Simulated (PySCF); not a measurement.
Computed with B3LYP-D3(BJ)/def2-TZVP in PySCF. All species are isolated molecules in the gas phase. One relaxed conformer stands for a flexible species; it need not be the lowest. B3LYP has the VWN-RPA correlation part, as in Gaussian. Delta-SCF ions had no search for a lower state. Excitations are Tamm–Dancoff values on a coarser integration grid. The basis has no diffuse functions, so Rydberg states are missing or too high.

Reference species (SMILES): `C(=O)(C)C` (neutral, multiplicity 1).

| Property | Result |
|---|---|
| HOMO–LUMO gap | 6.36 eV |
| S1–T1 gap (TDA) | 0.61 eV |
| vertical ionisation energy (Delta-SCF) | 9.62 eV |

Changed species: `OC1CC1` (H–O–C–C torsion 37°).

Problem. What does the change do to the HOMO–LUMO gap, S1–T1 gap (TDA) and vertical ionisation energy (Delta-SCF)?

Solution. the HOMO–LUMO gap rises by 1.34 eV, to 7.70 eV; the S1–T1 gap (TDA) falls by 0.34 eV, to 0.27 eV; the vertical ionisation energy (Delta-SCF) decreases by 0.10 eV, to 9.52 eV.
